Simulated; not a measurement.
A made-up structure of C$_{2}$H$_{3}$OS (charge +1), closed shell:

```xyz
7
angstrom
C -1.1883 -1.3663 -0.8267
C -0.3639 -0.9230 -0.0539
S 0.7475 -0.5157 1.0629
O 1.0320 1.2762 0.6825
H -1.9151 -1.7635 -1.5054
H 1.4309 1.4446 -0.1903
H -0.7711 -0.9127 0.9247
```

It is relaxed with PBE-D4/def2-SVP and then PBE0-D4/def2-TZVP. Atoms count as bonded within 1.22 times the sum of their covalent radii (H–H: 0.88 Å). The end point is not checked to be a true minimum.

**Question.** Does its bonding change? (Judge from chemistry; the calculation decides.)

**Answer.** The calculation gives: Yes. Formed: C1–H7; broken: C2–H7, S3–H7.

Where it ends: The first stage lowers the energy by 3.65 eV in 27 steps. It ends as C₂H₃OS ([CH2][C][S][OH]), total charge +1:
C1  (-1.360, -1.379, -0.270)
C2  (-0.234, -0.810, 0.017)
S3  (1.191, -0.300, 0.395)
O4  (1.102, 1.289, 0.259)
H5  (-1.586, -1.684, -1.292)
H6  (1.964, 1.683, 0.480)
H7  (-2.107, -1.559, 0.504)
(Å)

Labels in which every atom is bracketed show which atoms are joined, not bond orders.

For scale, one of the runs: PBE0-D4/def2-TZVP relaxation, 148 basis functions, launched by `dft run in.yaml --threads 2 --pin off --events-out ev --progress --plain --max-ram 4352MiB`. The run took about 62 s on 2 CPU threads of an Intel Xeon Platinum 8175M (shared host).
